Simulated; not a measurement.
## Relaxing curium (dhcp)

The calculation used DFT, r2SCAN, plane waves (500 eV) with PAW, scalar-relativistic. (PAW data from PBE, frozen cores regenerated.)

k-point mesh 10×10×3, Fermi-Dirac smearing 0.05 eV, starting moments 7.00 ×2, -7.00 ×2 μB. The volume is held at 103.0 % of the element's usual volume; shape and atoms relax.

Starting structure:

```yaml
crystal:
  lattice:
    - [3.5222800764, 0.0, 0.0]
    - [-1.7611400383, 3.0503840254, 0.0]
    - [0.0, 0.0, 11.5037667297]
  atoms:
    - { symbol: Cm, position: [0.0, 0.0, 0.0], spin: 7.0 }
    - { symbol: Cm, position: [0.0, 0.0, 0.5], spin: 7.0 }
    - { symbol: Cm, position: [0.3333333333, 0.6666666667, 0.25], spin: -7.0 }
    - { symbol: Cm, position: [0.6666666667, 0.3333333333, 0.75], spin: -7.0 }
hamiltonian:
  xc: r2scan
  pseudopotentials:
    kind: paw
    paw:
      Cm: "pseudopotentials/Cm.paw"
basis:
  ecutwfc: 500
  fft_grid_basis: typed
kpoints:
  mp_grid: { grid: [10, 10, 3], shift: [0, 0, 0] }
magnetization:
  spin_polarized: true
scf:
  occupations: { method: fermi_dirac, width: 0.05 }
relax:
  max_steps: 60
  f_tol: 0.01
  cell: { fix: [volume] }
```

Problem. What cell and pressure does it end with?

Solution. P6_3/mmc (spin ignored) with a = 3.541 Å, c = 11.383 Å (c/a = 3.215), at 0.2 GPa.

Problem. How much energy does the relaxation gain?

Solution. 1.1 meV per atom.

Problem. Which magnetic state does it end in?

Solution. ferrimagnetic, largest moment 7.25 μB in the atomic sphere; moments 7.25 ×2, -7.21 ×2 μB.

Open f shells have many self-consistent states, so the state found may not be the lowest.

The r2SCAN relaxation behind this (4 atoms in its input) took 32 s on 4 threads (processor not recorded). The program was a development build.
